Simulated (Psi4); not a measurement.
# BH2O (SMILES B[O]): UB3LYP/cc-pVDZ (sweep point 8)

What is the vertical doublet–quartet gap of BH2O at UB3LYP/cc-pVDZ (sweep point 8)? 

The calculation is run with Psi4 1.11.

4 further runs of the same task are left out: 4 set aside as unsound or not needed.

**1. The molecule**

The species is BH2O (4 atoms), meant as a doublet with charge 0. SMILES: `B[O]`. The shape is that of a PBE0-D4/def2-TZVP optimisation.

Bond lengths: B1–O2 1.281 Å, B1–H3 1.211 Å, B1–H4 1.211 Å. Angles: O2–B1–H3 119.9°, O2–B1–H4 119.9°, H3–B1–H4 120.2°.

**2. The energy at UB3LYP/cc-pVDZ (sweep point 8)**

The input, input.inp:

```
memory 1.6 GB

molecule m {
  0 2
  B     -0.001100    -0.010300    -0.015100
  O      1.025300    -0.340800     0.676900
  H     -1.052600    -0.587700     0.151600
  H      0.083900     0.878500    -0.833600
  units angstrom
  symmetry c1
}

set {
  basis                cc-pVDZ
  reference            uks
  puream               true
  scf_type             pk
  dft_radial_points    250
  dft_spherical_points 1202
  maxiter              150
}

e_tot = energy('b3lyp')
```

Command:

```
psi4 -n 1 input.inp input.out
```

input.out:

```text
[...]
  Running in c1 symmetry.
[...]
  Nuclear repulsion =   25.066185915136671
[...]
  Multiplicity = 2
[...]
  Nalpha       = 8
  Nbeta        = 7
[...]
    Number of basis functions: 38
[...]
   @UKS iter   1:  -101.13075187894563   -4.95930e-01   1.33472e-02 ADIIS/DIIS
[...]
   @UKS iter   9:  -101.25382383418092   -1.67525e-08   5.48673e-07 DIIS
[...]
   @S^2 Observed:                7.575591416E-01
[...]
    Orbital Energies [Eh]
    ---------------------
    Alpha Occupied:
       1A    -19.206618     2A     -6.787135     3A     -1.032026
       4A     -0.517697     5A     -0.467156     6A     -0.427709
       7A     -0.388036     8A     -0.324902
    Alpha Virtual:
       9A     -0.016010    10A      0.109332    11A      0.127636
      12A      0.204895    13A      0.234564    14A      0.301256
      15A      0.301583    16A      0.513527    17A      0.564868
      18A      0.604358    19A      0.630390    20A      0.812620
      21A      0.826821    22A      0.983798    23A      0.997508
      24A      1.044207    25A      1.152734    26A      1.286967
[...]
  @UKS Final Energy:  -101.25382383418092
   => Energetics <=
    Nuclear Repulsion Energy =             25.0661859151366713
    One-Electron Energy =                -187.1000452028154086
    Two-Electron Energy =                  71.5728633033148185
    DFT Exchange-Correlation Energy =     -10.7928278498169909
    Empirical Dispersion Energy =           0.0000000000000000
    VV10 Nonlocal Energy =                  0.0000000000000000
    Total Energy =                       -101.2538238341809205
[...]
 Multipole Moments:
 ------------------------------------------------------------------------------------
     Multipole            Electronic (a.u.)      Nuclear  (a.u.)        Total (a.u.)
 ------------------------------------------------------------------------------------
 L = 1.  Multiply by 2.5417464519 to convert [e a0] to [Debye]
 Dipole X            :          0.9787872           -1.3939566           -0.4151694
 Dipole Y            :         -0.3153554            0.4490229            0.1336676
 Dipole Z            :          0.6600830           -0.9399742           -0.2798912
 Magnitude           :                                                    0.5182391
[...]
```

Run time: 31 s. Hardware: 1 thread of AMD EPYC 7R43 (Zen 3), shared host; peak memory 0.94 GiB.

**3. The quartet, same level**

The input, calc.inp:

```
memory 1600 MB

molecule {
  0 4
  B     -0.001100    -0.010300    -0.015100
  O      1.025300    -0.340800     0.676900
  H     -1.052600    -0.587700     0.151600
  H      0.083900     0.878500    -0.833600
  symmetry c1
}

set basis cc-pVDZ
set reference uks
set puream true
set scf_type pk
set dft_radial_points 250
set dft_spherical_points 1202
set maxiter 150

energy("b3lyp")
```

Command:

```
psi4 calc.inp calc.out -n 1
```

calc.out:

```text
[...]
  Running in c1 symmetry.
[...]
  Nuclear repulsion =   25.066185915136671
[...]
  Multiplicity = 4
[...]
  Nalpha       = 9
  Nbeta        = 6
[...]
    Number of basis functions: 38
[...]
   @UKS iter   1:  -100.94680023332965   -3.11978e-01   7.46723e-03 ADIIS/DIIS
[...]
   @UKS iter   8:  -101.00527586457783   -3.64557e-09   2.91158e-07 DIIS
[...]
   @S^2 Observed:                3.757003078E+00
[...]
    Orbital Energies [Eh]
    ---------------------
    Alpha Occupied:
       1A    -19.297062     2A     -6.767514     3A     -1.126553
       4A     -0.565843     5A     -0.530322     6A     -0.510800
       7A     -0.468680     8A     -0.353862     9A     -0.125425
    Alpha Virtual:
      10A      0.101738    11A      0.108891    12A      0.194897
      13A      0.226513    14A      0.272392    15A      0.293434
      16A      0.492257    17A      0.548494    18A      0.586908
      19A      0.606789    20A      0.772006    21A      0.781908
      22A      0.894961    23A      0.971599    24A      1.006232
      25A      1.138358    26A      1.249795    27A      1.516750
[...]
  @UKS Final Energy:  -101.00527586457783
   => Energetics <=
    Nuclear Repulsion Energy =             25.0661859151366713
    One-Electron Energy =                -186.2656326561556739
    Two-Electron Energy =                  70.9666510480945050
    DFT Exchange-Correlation Energy =     -10.7724801716533101
    Empirical Dispersion Energy =           0.0000000000000000
    VV10 Nonlocal Energy =                  0.0000000000000000
    Total Energy =                       -101.0052758645778255
[...]
 Multipole Moments:
 ------------------------------------------------------------------------------------
     Multipole            Electronic (a.u.)      Nuclear  (a.u.)        Total (a.u.)
 ------------------------------------------------------------------------------------
 L = 1.  Multiply by 2.5417464519 to convert [e a0] to [Debye]
 Dipole X            :          1.5041019           -1.3939566            0.1101452
 Dipole Y            :         -0.4844166            0.4490229           -0.0353936
 Dipole Z            :          1.0141622           -0.9399742            0.0741879
 Magnitude           :                                                    0.1374355
[...]
```

Wall time 28 s (1 thread of AMD EPYC 7R43 (Zen 3), shared host); peak memory 0.96 GiB.

**4. Summary of results**

Level: UB3LYP/cc-pVDZ (sweep point 8).

| quantity | value |
| --- | --- |
| doublet: total energy | -101.25382 Eh |
| doublet: dipole moment | 1.32 D |
| doublet: HOMO energy (highest over α and β) | -8.84 eV |
| doublet: LUMO energy (lowest over α and β) | -4.68 eV |
| doublet: ⟨S²⟩ | 0.758 |
| quartet: total energy | -101.00528 Eh |
| quartet: dipole moment | 0.35 D |
| quartet: HOMO energy (highest over α and β) | -3.41 eV |
| quartet: ⟨S²⟩ | 3.757 |
| vertical energy of the quartet above the doublet | 6.763 eV |

In words: At this shape the quartet lies 6.76 eV (653 kJ/mol) above the doublet.
